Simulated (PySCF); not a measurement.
Identify the unknown among the candidates.

All candidates are C4H7FO.

- 1H NMR: chemical shifts (computed TMS as zero) by class: 10.37 (1 H), 5.02 (1 H), 4.65 (1 H), 2.59 (1 H), 0.90 (3 H) ppm [GIAO PBE0/pcSseg-1]
- Couplings: largest of the computed one-bond spin–spin couplings (means over like bonds): 19F–13C -230.1, 13C–1H +178.8, 13C–1H +158.1, 13C–1H +154.9, 13C–1H +135.0 (×3), 13C–1H +134.2, 13C–13C +40.0, 13C–13C +36.9 Hz [B3LYP/pcJ-1, spin–dipole term left out for some pairs]
- Rotational structure: rotational constants A, B, C: 5.370, 2.524, 1.840 GHz [GFN2-xTB]
- NMR, other nuclei: isotropic shieldings of nuclei other than C and H, by class: -362 (1 O), 422 (1 F) ppm [GIAO PBE0/pcSseg-1]
- Dipole: 2.41 D [PBE0/pcSseg-1]
- 13C NMR: chemical shifts (computed TMS as zero) by class: 208.0 (1 C), 87.9 (1 C), 51.1 (1 C), 8.9 (1 C) ppm [GIAO PBE0/pcSseg-1]

The electronic properties come from PySCF, for the isolated species, density fitting. Levels stand in brackets. Isolated species at its GFN2-xTB geometry (one conformer only). NMR classes are plain means over equivalent atoms (diastereotopic ones count apart unless rotation or inversion swaps them), as if these changed places fast.

**Question.** Which candidate is it?
A. `CC[C@@H](F)C=O`
B. `C=CCOCF`
C. `C[C@@H](C=O)CF`
D. `CC(C)C(=O)F`
E. `F[C@H]1CCOC1`

**Answer.** C. It is `C[C@@H](C=O)CF`. Numbering: `[CH3:1][C@@H:2]([CH:3]=[O:4])[CH2:5][F:6]`. Its formula, C4H7FO, gives 1 degree of unsaturation: 0 rings and 1 π bond in the structure found. 4 carbons fall into 4 classes; from least to most shielded: aldehyde carbon [C3] (208.0 ppm), sp3 C–F carbon [C5] (87.9 ppm), sp3 carbon next to a carbonyl [C2] (51.1 ppm), methyl carbon [C1] (8.9 ppm). Hydrogen classes from least to most shielded: 1 H on an aldehyde carbon, C3 (10.37 ppm), 1 H on an sp3 C–F carbon, C5 (5.02 ppm), 1 H on an sp3 C–F carbon, C5 (4.65 ppm), 1 H on an sp3 carbon next to a carbonyl, C2 (2.59 ppm), 3 H on a methyl carbon, C1 (0.90 ppm, a mean of values up to 1.2 ppm apart in this geometry). The other shieldings belong to: -362 ppm, aldehyde oxygen [O4]; 422 ppm, alkyl fluorine [F6]. The couplings run between: -230.1 Hz, alkyl fluorine [F6] and sp3 C–F carbon [C5]; +178.8 Hz, aldehyde carbon [C3] and its hydrogen; +158.1 Hz, sp3 C–F carbon [C5] and its hydrogen; +154.9 Hz, sp3 C–F carbon [C5] and its hydrogen; +135.0 Hz, methyl carbon [C1] and its hydrogen (with 2 like pairs); +134.2 Hz, sp3 carbon next to a carbonyl [C2] and its hydrogen; +40.0 Hz, sp3 carbon next to a carbonyl [C2] and aldehyde carbon [C3]; +36.9 Hz, sp3 carbon next to a carbonyl [C2] and sp3 C–F carbon [C5]. The optimised geometry has point group C1 and is an asymmetric top.

The others, at the same levels:
- `CC(C)C(=O)F` fails: it has 3 carbon classes against 4; its computed 13C shifts are 176.1 (1 C), 36.2 (1 C), 20.6 (2 C) ppm, 1H shifts are 2.59 (1 H), 1.31 (6 H) ppm and rotational constant A is 4.937 GHz (against 5.370 GHz).
- `C=CCOCF` fails: its computed 13C shifts are 144.9 (1 C), 122.2 (1 C), 107.5 (1 C), 76.7 (1 C) ppm, 1H shifts are 6.45 (1 H), 5.66 (2 H), 5.54 (1 H), 5.47 (1 H), 4.43 (2 H) ppm and rotational constant A is 14.029 GHz (against 5.370 GHz).
- `F[C@H]1CCOC1` fails: its computed 13C shifts are 97.2 (1 C), 79.2 (1 C), 70.6 (1 C), 38.9 (1 C) ppm, 1H shifts are 5.37 (1 H), 4.55 (1 H), 4.13 (1 H), 3.87 (1 H), 3.86 (1 H), 2.05 (1 H), 1.99 (1 H) ppm and rotational constant A is 6.344 GHz (against 5.370 GHz).
- `CC[C@@H](F)C=O` fails: its computed 13C shifts are 212.9 (1 C), 101.4 (1 C), 30.4 (1 C), 13.3 (1 C) ppm, 1H shifts are 10.41 (1 H), 4.57 (1 H), 1.79 (1 H), 1.68 (1 H), 1.25 (3 H) ppm and rotational constant A is 5.643 GHz (against 5.370 GHz).

Each candidate is one conformer, not necessarily the lowest. The conformers computed, where there is a choice (atom-mapped SMILES and torsion angles):
- `[CH3:1][C@@H:2]([CH:3]=[O:4])[CH2:5][F:6]`: C1–C2–C3–O4 -11°, C1–C2–C5–F6 173°
- `[CH3:1][CH:2]([CH3:3])[C:4](=[O:5])[F:6]`: C1–C2–C4–O5 12°
- `[CH2:1]=[CH:2][CH2:3][O:4][CH2:5][F:6]`: C1–C2–C3–O4 -137°, C2–C3–O4–C5 178°, C3–O4–C5–F6 68°
- `[CH3:1][CH2:2][C@@H:3]([F:4])[CH:5]=[O:6]`: C1–C2–C3–F4 66°, C2–C3–C5–O6 56°

The conformers of `F[C@H]1CCOC1` aren't listed.

One-bond C–F couplings are unscaled; at this level they come out some 30 % too large in size.

Time and hardware: 9 timed runs behind this (inputs of 13 atoms) took 10 to 36 s of wall time each (median 17 s), on one thread of various Arm Neoverse and Intel Xeon processors (where recorded). Of these: PBE0/pcSseg-1 NMR shielding (5 runs), 10 to 36 s each; B3LYP/pcJ-1 indirect spin-spin coupling, 27 s. Each time covers all that its run computed. Some hosts were shared with other jobs.
